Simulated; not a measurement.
## Volume per atom (Å³) in related cells

A. Sn (grey tin, Fd-3m)
B. Sn (white tin, I4₁/amd)

Computed with an electronic-structure code (plane waves, PAW), the program's default PAW set. Each column's cells are at rest at that level. No structure search was made; lower ones may exist.

```
system    PBE  r2SCAN (own geometry)
------  -----  ---------------------
A       36.90                  35.41
B       28.43                  27.62
```

With PBE the value of A exceeds that of B by 8.47 Å³. With r2SCAN (own geometry) the value of A exceeds that of B by 7.79 Å³.

The program is a code for electronic structure.
